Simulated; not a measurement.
Caution: the restricted solution is unstable towards spin-unrestricted or complex orbitals, so a lower solution exists and this singlet may not be the ground state. This singlet is an excited state, 1.87 eV above the relaxed triplet at the level frozen-core CCSD(T)/cc-pV5Z.

A geometry relaxed with B3LYP-D3(BJ)/def2-TZVP, charge 0, multiplicity 1:

```xyz
2

N      0.5198     0.0000     0.0000
H     -0.5198     0.0000     0.0000
```

Q: Write the SMILES of this molecule.

A: `[NH]`
